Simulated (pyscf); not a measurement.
`[OH][SiH2][O][Ga]([Cl])[Cl]` + `[H][H]` -> `[OH][SiH3]` + `[OH][Ga]([Cl])[Cl]`, a multi-bond step (singlet surface; Ga–O, H–H, O–Si broken, H–O, Ga–O, H–Si formed). PySCF, gas phase, ωB97X-D3(BJ)/def2-SVP geometries. Energies in eV from the separated reactants.

Small-basis levels: PySCF, no dispersion term, spherical d functions. AM1 to PM7: differences of heats of formation from MOPAC, which are fitted to 298 K values and so differ in kind from electronic energies by zero-point and thermal terms. GFN2-xTB: tblite. Cost: rough CPU time at the saddle relative to B3LYP/6-31G*+LANL2DZ, from one job on a shared machine.

```json
[
 {"level": "HF/STO-3G", "barrier": "2.43", "reaction energy": "+1.62", "cost": "0.07"},
 {"level": "HF/3-21G", "barrier": "1.73", "reaction energy": "+2.15", "cost": "0.1"},
 {"level": "MP2/6-31G*+LANL2DZ", "barrier": "1.95", "reaction energy": "+1.75", "cost": "0.2"},
 {"level": "SVWN5/6-31G*+LANL2DZ", "barrier": "0.89", "reaction energy": "+1.59", "cost": "1"},
 {"level": "BP86/6-31G*+LANL2DZ", "barrier": "1.45", "reaction energy": "+1.35", "cost": "2"},
 {"level": "B3LYP/3-21G", "barrier": "1.23", "reaction energy": "+2.04", "cost": "0.9"},
 {"level": "M06-2X/6-31G*+LANL2DZ", "barrier": "1.62", "reaction energy": "+1.64", "cost": "2"},
 {"level": "B3LYP/6-311+G**+LANL2DZ", "barrier": "1.44", "reaction energy": "+1.02", "cost": "2"},
 {"level": "PBE/def2-SVP", "barrier": "1.09", "reaction energy": "+1.10", "cost": "2"},
  {"level": "GFN2-xTB", "barrier": "1.58", "reaction energy": "+0.84", "cost": "–"},
  {"level": "AM1", "barrier": "2.08", "reaction energy": "+1.45", "cost": "–"},
  {"level": "PM6", "barrier": "2.19", "reaction energy": "+3.16", "cost": "–"},
 {"level": "ωB97M-D3(BJ)/def2-TZVP", "barrier": "1.54", "reaction energy": "+1.24", "cost": "–"}
]
```

Against the last row the barrier runs from -0.66 (SVWN5/6-31G*+LANL2DZ) to +0.89 eV (HF/STO-3G). At HF/3-21G, SVWN5/6-31G*+LANL2DZ, B3LYP/3-21G, M06-2X/6-31G*+LANL2DZ, PBE/def2-SVP, PM6 this geometry lies under one side, so the entry may be no barrier of that level: it is a single point on another level's saddle. ωB97M-D3(BJ)/def2-TZVP has limits of its own. On the reactant side the descent ends in a weak adduct with H₂, in which the Ga–O contact lies within the larger molecule, 0.05 eV under the separated species and 1.62 eV under the saddle at ωB97X-D3(BJ)/def2-TZVP. On the product side the descent ends in an adduct with a Ga–O contact, 1.00 eV under the separated species and 1.16 eV under the saddle at ωB97X-D3(BJ)/def2-TZVP. What is counted as formed (Ga–O) is already present as a longer contact within the larger reactant molecule, before H₂ comes near. What is counted as broken (Ga–O) persists as a longer contact in the product adduct; parting that adduct is a step of its own. At the saddle there is also a short H–Si contact that neither side keeps. HO–SiH₂–O–Ga(Cl)–Cl is closed to a four-membered ring by a dative contact from the hydroxyl O to Ga; Si and Ga are close across this ring but not bonded. This is the saddle that the search found; another between the same sides may lie lower. In the def2 sets elements up to Kr have no core potential.
